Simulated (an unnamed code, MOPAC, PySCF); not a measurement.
Complex: C2H4 (SMILES C=C) (first 6 atoms) with CH2O (SMILES C=O); geometry from B3LYP-D3(BJ)/def2-TZVP, rigid monomers moved along the line of their centres of mass till C2···C7 is 5.84 Å.
(charge 0, multiplicity 1):
```xyz
10

C     -0.641    -0.470     0.315
C      0.209     0.545     0.246
H     -0.354    -1.423     0.740
H     -1.656    -0.389    -0.057
H     -0.074     1.498    -0.184
H      1.225     0.460     0.613
C      0.272     0.032     6.067
O      1.165    -0.682     6.431
H      0.429     1.104     5.839
H     -0.763    -0.336     5.939
```

Interaction energies are E(AB) − E(A) − E(B) at the monomers' geometry in the complex; basis-set methods are counterpoise corrected. Rows marked so take none.

Frozen-core correlation. CBS(a, b) extrapolates the correlation energy as X⁻³ and adds the Hartree–Fock energy of set b. Rows in 3-21G, 6-311+G**, 6-31G*, STO-3G carry no dispersion term and start afresh at each structure (6-31G* with six Cartesian d functions). MP2/6-31G* freezes PySCF's default core. The state that PM3, PM7 reach isn't checked; PM7 holds dispersion and hydrogen-bond terms.

The values were computed with the unnamed code with Gaussian orbitals; MOPAC for PM3, PM7 (differences of heats of formation); PySCF for 3-21G rows, 6-311+G** rows, 6-31G* rows, STO-3G rows, the dispersion terms. Each number belongs to the level named beside it.

Other levels give for the interaction energy: PBE/def2-TZVPPD -0.6; B3LYP/def2-TZVPPD -0.5; B3LYP-D3(BJ)/def2-TZVPPD -0.9; wB97M-V/def2-TZVPPD -0.9; MP2/CBS(aug-cc-pVDZ, aug-cc-pVTZ) + ΔCCSD(T)/aug-cc-pVDZ -0.9 kJ/mol.

Task: What do these common cheap choices give for the same quantity: PM3, PM7, HF/STO-3G (no counterpoise), HF/6-31G*, B3LYP/3-21G (no counterpoise), B3LYP/6-31G*, B3LYP/6-311+G** (no counterpoise), MP2/6-31G* (no counterpoise)?

Result: PM3 -0.2; PM7 -1.0; HF/STO-3G (no counterpoise) -0.2; HF/6-31G* -0.7; B3LYP/3-21G (no counterpoise) -0.5; B3LYP/6-31G* -0.5; B3LYP/6-311+G** (no counterpoise) -0.6; MP2/6-31G* (no counterpoise) -0.6 kJ/mol. They span -1.0 to -0.2 kJ/mol.
